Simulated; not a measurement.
A run for the program: R-wB97M-V/def2-TZVPP on C2H4O (SMILES CC=O), a point of a torsion scan.

Input:
```yaml
crystal:
  periodic: [false, false, false]
  atoms:
    - {symbol: C, position_ang: [-0.62948749, -0.03278469, -0.14042183]}
    - {symbol: C, position_ang: [0.82753144, 0.11482745, 0.17812138]}
    - {symbol: O, position_ang: [1.32414039, 1.07797530, 0.68865882]}
    - {symbol: H, position_ang: [-1.00182771, 0.87903486, -0.60267555]}
    - {symbol: H, position_ang: [-1.17276389, -0.17295940, 0.79340362]}
    - {symbol: H, position_ang: [-0.81350880, -0.88250782, -0.79001807]}
    - {symbol: H, position_ang: [1.44339674, -0.77094654, -0.07606862]}
basis:
  gaussian:
    orbitals: def2-TZVPP
hamiltonian:
  xc: {name: wB97M-V}
scf: {lower_state_search: off}
```

The head of its log:

```
WARN dft: RAYON_NUM_THREADS=1 ignored (pool sized by the plan → 1); use --threads N
Functional definition: wB97M-V
these checks for a lower state are left out or cut short: stability, starts, cluster_reference, orbital_swaps, neighbouring_geometries, increment
integrals: 0.06 GiB planned
747 factors; their error is unknown
integrals: 0.09 GiB planned
189 factors; integrals over basis functions are off by at most 1.3e-5 eV
mean field: 0.62 GiB planned
mean field evaluation 1: about -4181.8124 eV, gradient 4.6e1 eV
mean field evaluation 2: about -4181.5700 eV, gradient 5.2e1 eV
```

Q: What total energy does the run end on?

A: -153.8264 hartree.
